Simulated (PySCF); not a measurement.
Gas-phase reaction: 2 C₂H₆ + 3 CH₃COOH ⇌ 2 CH₃OH + 4 CH₃CHO (ethanal)

Method: PySCF energies plus ideal-gas RRHO corrections (1 bar). The comparison is the NASA 1993 polynomial table, which mixes measured and estimated data. † marks an energy on the PBE0/def2-TZVP geometry and frequencies; other levels use their own. 6-31G* has spherical d functions here. All species are closed-shell singlets. B3LYP is the form with VWN-RPA correlation.

B3LYP/6-31G* gives ΔH°(298 K) = 393.1 kJ.

What does ωB97X-V/def2-TZVP† give, and where does the table lie?

ωB97X-V/def2-TZVP†: 410.5 kJ. Table: 397.8 kJ.
